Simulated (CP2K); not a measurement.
# r2SCAN/6-31G(d) (spherical functions) run of C3H6O2 (methyl acetate)

What is the energy change on altering one bond length of C3H6O2 (methyl acetate) at r2SCAN/6-31G* (spherical functions)? 

The calculation is run with CP2K 2026.2.

### 1 The structure to begin with

C3H6O2 has 11 atoms, charge 0, and is taken as a singlet. SMILES: `COC(C)=O`. Geometry: relaxed at PBE0-D4/def2-TZVP. This is one conformer, not always the lowest.

Bond lengths: C1–O2 1.423 Å, O2–C3 1.341 Å, C3–C4 1.498 Å, C3–O5 1.201 Å, C1–H6 1.091 Å, C1–H7 1.091 Å, C1–H8 1.088 Å, C4–H9 1.092 Å, C4–H10 1.087 Å, C4–H11 1.092 Å. Some angles: C1–O2–C3 115.2°, O2–C3–C4 111.1°, O2–C3–O5 123.3°, C4–C3–O5 125.6°, O2–C1–H6 110.7°, O2–C1–H7 110.7°, O2–C1–H8 105.9°, C3–C4–H9 109.9°, C3–C4–H10 109.5°, C3–C4–H11 109.9°.

### 2 The energy at r2SCAN/6-31G(d) (spherical functions)

File run.inp:

```
&GLOBAL
   PROJECT_NAME run
   RUN_TYPE ENERGY
   PRINT_LEVEL MEDIUM
&END GLOBAL
&FORCE_EVAL
   METHOD Quickstep
   &DFT
      BASIS_SET_FILE_NAME ./6_31gs.basis
      POTENTIAL_FILE_NAME POTENTIAL
      CHARGE 0
      MULTIPLICITY 1
      &QS
         METHOD GAPW
         EPS_DEFAULT 1.0E-10
      &END QS
      ! real-space grids
      &MGRID
         CUTOFF 280
         REL_CUTOFF 50
         NGRIDS 4
      &END MGRID
      &POISSON
         PERIODIC NONE
         POISSON_SOLVER MULTIPOLE
      &END POISSON
      ! self-consistent field
      &SCF
         SCF_GUESS ATOMIC
         EPS_SCF 1.0E-07
         MAX_SCF 150
         ADDED_MOS 10
         &DIAGONALIZATION
            ALGORITHM STANDARD
         &END DIAGONALIZATION
         &MIXING
            METHOD BROYDEN_MIXING
            ALPHA 0.3
            NBUFFER 4
         &END MIXING
      &END SCF
      ! functional
      &XC
         &XC_FUNCTIONAL
            &MGGA_X_R2SCAN
            &END MGGA_X_R2SCAN
            &MGGA_C_R2SCAN
            &END MGGA_C_R2SCAN
         &END XC_FUNCTIONAL
      &END XC
      ! extra output
      &PRINT
         &MOMENTS
            PERIODIC F
            REFERENCE COM
            MAX_MOMENT 1
         &END MOMENTS
         &MO ON
            ENERGIES T
            OCCUPATION_NUMBERS T
            NDIGITS 6
            &EACH
               QS_SCF 0
            &END EACH
            ADD_LAST NUMERIC
         &END MO
         &LOWDIN ON
         &END LOWDIN
         &HIRSHFELD OFF
         &END HIRSHFELD
      &END PRINT
   &END DFT
   &SUBSYS
      &CELL
         ABC [angstrom] 11.6 10.7 9.2
         PERIODIC NONE
      &END CELL
      &COORD
         UNIT bohr
         C     -2.7223395     1.8834900     1.0542782
         O     -1.2183064    -0.3131276     0.6683961
         C      0.9928621     0.0846597    -0.5049348
         C      2.4279201    -2.3343787    -0.8165507
         O      1.6865806     2.1325559    -1.1950628
         H     -1.7171941     3.2582658     2.2158929
         H     -3.1993063     2.7639134    -0.7477646
         H     -4.4232819     1.2396603     2.0121804
         H      2.7911255    -3.1771965     1.0308456
         H      4.2019950    -1.9607798    -1.7816338
         H      1.3035331    -3.6845880    -1.8970961
      &END COORD
      &TOPOLOGY
         &CENTER_COORDINATES
         &END CENTER_COORDINATES
      &END TOPOLOGY
      &KIND C
         BASIS_SET 6-31Gs
         POTENTIAL ALL
         LEBEDEV_GRID 194
         RADIAL_GRID 100
      &END KIND
      &KIND O
         BASIS_SET 6-31Gs
         POTENTIAL ALL
         LEBEDEV_GRID 194
         RADIAL_GRID 100
      &END KIND
      &KIND H
         BASIS_SET 6-31Gs
         POTENTIAL ALL
         LEBEDEV_GRID 194
         RADIAL_GRID 100
      &END KIND
   &END SUBSYS
&END FORCE_EVAL
```

The run is started by

```
$ OMP_NUM_THREADS=1 cp2k.psmp run.inp > run.out
```

Output:

```text
CP2K| version string:                                       CP2K version 2026.2
[...]
 GLOBAL| Method name                                                        CP2K
[...]
 GLOBAL| Run type                                                         ENERGY
[...]
 DFT| Spin restricted Kohn-Sham (RKS) calculation                            RKS
 DFT| Multiplicity                                                             1
[...]
 DFT| Charge                                                                   0
[...]
 FUNCTIONAL| MGGA_X_R2SCAN:
[...]
 FUNCTIONAL| MGGA_C_R2SCAN:
[...]
 QS| Method:                                                                GAPW
[...]
 QS| Density cutoff [a.u.]:                                                140.0
[...]
 QS| Relative density cutoff [a.u.]:                                        25.0
[...]
                             - Atoms:                                         11
[...]
                             - Spherical basis functions:                     82
[...]
 Number of electrons:                                                         40
[...]
     1 NoMix/Diag. 0.30E+00    1.3     0.63647648      -269.0533895438 -2.69E+02
[...]
    31 Broy./Diag. 0.30E+00    1.5     0.00000003      -268.2300094897 -4.99E-07
  *** SCF run converged in    31 steps ***
[...]
  Overlap energy of the core charge distribution:               0.00000784440852
  Self energy of the core charge distribution:               -241.62132406610706
  Core Hamiltonian energy:                                    -31.67136270569241
  Hartree energy:                                              80.35824357224212
  Exchange-correlation energy:                                -14.88831424529896
[...]
                     Mulliken Population Analysis
 #  Atom  Element  Kind  Atomic population                           Net charge
       1     C        1          6.277099                             -0.277099
       2     O        2          8.448364                             -0.448364
       3     C        1          5.404059                              0.595941
       4     C        1          6.625770                             -0.625770
       5     O        2          8.446776                             -0.446776
       6     H        3          0.809482                              0.190518
       7     H        3          0.809670                              0.190330
       8     H        3          0.813126                              0.186874
       9     H        3          0.789418                              0.210582
      10     H        3          0.786794                              0.213206
      11     H        3          0.789441                              0.210559
 # Total charge                             40.000000                 -0.000000
[...]
  Dipole moment [Debye]
    X= -0.1047773E+01 Y= -0.1271597E+01 Z=  0.7408664E+00  Total=      1.8065630
 ENERGY| Total FORCE_EVAL ( QS ) energy [hartree]           -268.230009489733845
[...]
```

It took 45 s on 1 thread of Arm Neoverse V2, shared host; peak memory 0.88 GiB.

### 3 The distorted shape

File calc.inp:

```
&GLOBAL
   PROJECT_NAME calc
   RUN_TYPE ENERGY
   PRINT_LEVEL MEDIUM
&END

&FORCE_EVAL
   METHOD QUICKSTEP
   &DFT
      BASIS_SET_FILE_NAME ./6_31gs.basis
      POTENTIAL_FILE_NAME POTENTIAL
      CHARGE 0
      MULTIPLICITY 1
      &QS
         METHOD GAPW
         EPS_DEFAULT 1.0E-10
      &END
      &MGRID
         CUTOFF 280
         REL_CUTOFF 50
         NGRIDS 4
      &END
      &POISSON
         PERIODIC NONE
         POISSON_SOLVER MULTIPOLE
      &END
      &SCF
         SCF_GUESS ATOMIC
         EPS_SCF 1.0E-07
         MAX_SCF 150
         ADDED_MOS 3
         &DIAGONALIZATION
            ALGORITHM STANDARD
         &END
         &MIXING
            METHOD DIRECT_P_MIXING
            ALPHA 0.4
         &END
      &END
      &XC
         &XC_FUNCTIONAL
            &MGGA_X_R2SCAN
            &END
            &MGGA_C_R2SCAN
            &END
         &END
      &END
      &PRINT
         &MOMENTS
            PERIODIC F
            REFERENCE COM
            MAX_MOMENT 1
         &END
         &MO ON
            ENERGIES T
            OCCUPATION_NUMBERS T
            NDIGITS 6
            &EACH
               QS_SCF 0
            &END
            ADD_LAST NUMERIC
         &END
         &LOWDIN ON
         &END
         &HIRSHFELD OFF
         &END
      &END
   &END
   &SUBSYS
      &CELL
         ABC [angstrom] 11.6 11.3 9.7
         PERIODIC NONE
      &END
      &COORD
         C     -1.866123     0.414695     0.066136
         O     -1.070223    -0.747705    -0.138064
         C      0.099877    -0.537205    -0.758964
         C      0.859277    -1.817305    -0.923864
         O      0.466977     0.546495    -1.124164
         H     -0.908700     1.724200     1.172600
         H     -2.118523     0.880595    -0.887464
         H     -2.766223     0.073995     0.573036
         H      1.051477    -2.263305     0.053736
         H      1.798077    -1.619605    -1.434564
         H      0.264277    -2.531805    -1.495664
      &END
      &TOPOLOGY
         &CENTER_COORDINATES
         &END
      &END
      &KIND C
         BASIS_SET 6-31Gs
         POTENTIAL ALL
         LEBEDEV_GRID 194
         RADIAL_GRID 100
      &END
      &KIND O
         BASIS_SET 6-31Gs
         POTENTIAL ALL
         LEBEDEV_GRID 194
         RADIAL_GRID 100
      &END
      &KIND H
         BASIS_SET 6-31Gs
         POTENTIAL ALL
         LEBEDEV_GRID 194
         RADIAL_GRID 100
      &END
   &END
&END
```

The run is started by

```
$ OMP_NUM_THREADS=1 cp2k.psmp -i calc.inp > calc.out 2>&1
```

Output, cut to the lines that bear on the results:

```text
CP2K| version string:                                       CP2K version 2026.2
[...]
 GLOBAL| Method name                                                        CP2K
[...]
 GLOBAL| Run type                                                         ENERGY
[...]
 DFT| Spin restricted Kohn-Sham (RKS) calculation                            RKS
 DFT| Multiplicity                                                             1
[...]
 DFT| Charge                                                                   0
[...]
 FUNCTIONAL| MGGA_X_R2SCAN:
[...]
 FUNCTIONAL| MGGA_C_R2SCAN:
[...]
 QS| Method:                                                                GAPW
[...]
 QS| Density cutoff [a.u.]:                                                140.0
[...]
 QS| Relative density cutoff [a.u.]:                                        25.0
[...]
                             - Atoms:                                         11
[...]
                             - Spherical basis functions:                     82
[...]
 Number of electrons:                                                         40
[...]
     1 P_Mix/Diag. 0.40E+00    1.3     0.63635621      -268.8495199693 -2.69E+02
[...]
    23 DIIS/Diag.  0.44E-07    1.4     0.00000002      -268.1083999147  2.27E-12
  *** SCF run converged in    23 steps ***
[...]
  Overlap energy of the core charge distribution:               0.00000698663090
  Self energy of the core charge distribution:               -241.62132406610706
  Core Hamiltonian energy:                                    -32.07301782732382
  Hartree energy:                                              80.73529226133822
  Exchange-correlation energy:                                -14.70841676534059
[...]
                     Mulliken Population Analysis
 #  Atom  Element  Kind  Atomic population                           Net charge
       1     C        1          6.143362                             -0.143362
       2     O        2          8.421056                             -0.421056
       3     C        1          5.397756                              0.602244
       4     C        1          6.627665                             -0.627665
       5     O        2          8.424336                             -0.424336
[...]
  Dipole moment [Debye]
    X= -0.1114300E+01 Y= -0.2163436E+01 Z= -0.5214485E-01  Total=      2.4340990
 ENERGY| Total FORCE_EVAL ( QS ) energy [hartree]           -268.108399914691290
[...]
```

Run time: 36 s. Hardware: 1 thread of Arm Neoverse V2, shared host; peak memory 0.72 GiB.

### 4 Results

Level: r2SCAN/6-31G* (spherical functions).

| quantity | value |
| --- | --- |
| first shape: total energy | -268.23001 Eh |
| first shape: dipole moment | 1.81 D |
| first shape: HOMO energy | -6.28 eV |
| first shape: LUMO energy | -0.15 eV |
| first shape: HOMO–LUMO gap | 6.13 eV |
| distorted shape: total energy | -268.10840 Eh |
| distorted shape: dipole moment | 2.43 D |
| distorted shape: HOMO energy | -6.43 eV |
| distorted shape: LUMO energy | -2.35 eV |
| distorted shape: HOMO–LUMO gap | 4.08 eV |
| energy change with the C1–H6 bond stretched from 1.091 to 1.964 Å | 3.309 eV |

In words: With the C1–H6 bond stretched from 1.091 to 1.964 Å the energy rises by 3.31 eV (319 kJ/mol). The first shape isn't relaxed at this level, so the change isn't measured from a minimum. A restricted reference can't describe the breaking bond well at this length.
